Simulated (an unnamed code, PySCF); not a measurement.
## How the smallest direct gap on the k points sampled of rock-salt MgO moves with the method

No measured value is used here.

| level (code) | value (eV) |
|---|---|
| LDA (unnamed code) | 4.69 |
| PBE (unnamed code) | 4.78 |
| RPBE (unnamed code) | ___ |
| r²SCAN (unnamed code) | ___ |
| HSE06 (unnamed code) | 6.52 |
| Hartree–Fock (PySCF) | 15.79 ± 0.1 |
| G0W0@PBE (unnamed code) | 7.57 ± 0.007 |

Q: Some entries are withheld; supply them.

A: 
- RPBE (unnamed code), value (eV): 4.89
- r²SCAN (unnamed code), value (eV): 5.67

Computed values are for a static lattice.  A ± on a computed value is a rough bar: the spread of its extrapolation, a floor set from checks against published values, or a statistical error. Values are at the measured cell. Cutoffs and k meshes differ between the levels. The unnamed code's density-functional and Hartree–Fock values are scalar-relativistic unless marked +SOC, with PAW data made under PBE.
